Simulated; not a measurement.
Reaction (formal loss of a carbene): `N#COCF` → `[CH]F` + `N#CO`

Isolated molecules relaxed with PBE0-D4/def2-TZVP; ΔE leaves out vibrations. CCSD(T)/CBS is extrapolated from def2-TZVPP and def2-QZVPP, frozen cores. Each species was taken in one conformer, which may not be the lowest.

| species | CCSD(T)/CBS(def2) energy (Eh) |
| --- | --- |
| `N#COCF` | -306.90343 |
| `[CH]F` | -138.29609 |
| `N#CO` | -168.47533 |

Task: Work out ΔE.

Result: ΔE = (-138.29609) + (-168.47533) − (-306.90343) = 0.13201 Eh = +82.8 kcal/mol.

Largest T1 diagnostic among the species: 0.018.

In def2-TZVPP, CCSD(T) changes the Hartree–Fock value by +7.2 kcal/mol (the triples alone add +0.7 kcal/mol) and MP2 changes it by +13.1 kcal/mol. From PBE to PBE0 (25 % exact exchange), in def2-TZVPP and without D4, ΔE moves by +1.9 kcal/mol. The D4 term adds +1.8 kcal/mol with B3LYP and +1.0 kcal/mol with PBE0; it sums over pairs of atoms, weighted by their polarisabilities, and B3LYP, whose exchange is more repulsive, gets the larger term.

B3LYP here is the variant with VWN-RPA as its local correlation; programs differ in this.

Wall-clock times of runs on species here (3 to 7 atoms): PBE0-D4/def2-TZVPP single point (3 runs), 0.71 to 2.6 s each; PBE0-D4/def2-TZVP relaxation (3 runs), 6 to 23 s each. They ran on 2 threads of AMD EPYC 7R13 (where recorded). Some hosts were shared, and the program was a development build.
